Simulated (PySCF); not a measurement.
# Broadened absorption spectrum of C3H5FO2

Compound: C3H5FO2.
SMILES with atom numbers: `[CH3:1][C:2](=[O:3])[O:4][CH2:5][F:6]` (hydrogens: H7, H8, H9 on C1; H10, H11 on C5)

Computed, not measured: TDDFT PBE0/def2-SVPD, vertical, gas phase, core orbitals frozen in the response (PySCF 2.14.0, density-fitted response routines). Isolated species at its GFN2-xTB geometry (one conformer only). Torsions of this conformer, `[CH3:1][C:2](=[O:3])[O:4][CH2:5][F:6]`: C1–C2–O4–C5 180°, C2–O4–C5–F6 180°.

Computed states:

| state | E (eV) | f |
| --- | --- | --- |
| S1 | 5.94 | 0.0011 |
| S2 | 7.81 | 0.014 |
| S3 | 8.00 | 0.123 |
| S4 | 8.50 | 0.019 |
| S5 | 8.62 | 0.0006 |
| S6 | 8.94 | 0.0000 |

Broadening: Gaussians 0.4 eV wide at half height, area fixed by f = 4.319×10⁻⁹ ∫ε dν̃. The width is an assumption, not a result. The curve ends short of the highest state used, and states not computed would add to its high-energy end.

Question: What does the envelope look like, and where are its maxima?

Answer: 
```csv
λ (nm),ε (L mol⁻¹ cm⁻¹)
148.7,1987
152.4,6366
156.0,8571
159.6,4143
163.3,870
166.9,104
170.5,7
174.2,0
177.8,0
181.4,0
185.1,0
188.7,0
192.4,1
196.0,5
199.6,20
203.3,47
206.9,71
210.5,72
214.2,51
217.8,27
221.4,11
225.1,3
228.7,1
232.4,0
```

Maxima: 209 nm (5.94 eV), ε about 75, made up of S1 (100%); 155 nm (7.99 eV), ε about 8800, made up of S3 (94%) (ε in L mol⁻¹ cm⁻¹; maxima over ε = 5, shares over 10%).

Question: Coming from long wavelengths, where does ε first pass 100 L mol⁻¹ cm⁻¹?

Answer: At about 167 nm (7.43 eV), 1.49 eV above S1.

Question: On this curve, what absorbance would a 10⁻⁵ mol/L sample give at 193 nm over a 1 cm path?

Answer: 193 nm is 6.424 eV, where ε is about 1.2 L mol⁻¹ cm⁻¹, so A = ε c l ≈ 1.2e-05 (Beer–Lambert, with the gas-phase spectrum and the assumed width).

Question: What would ε be at 7.99 eV, the highest of these maxima, with half the width (0.2 eV)?

Answer: About 16600 L mol⁻¹ cm⁻¹ against 8830, a factor of about 1.9; a lone state at its own centre would give exactly 2.

Hardware: Arm Neoverse V2, one thread, on a shared host. Cost: 13 s of wall time, 0.71 GiB resident at most.
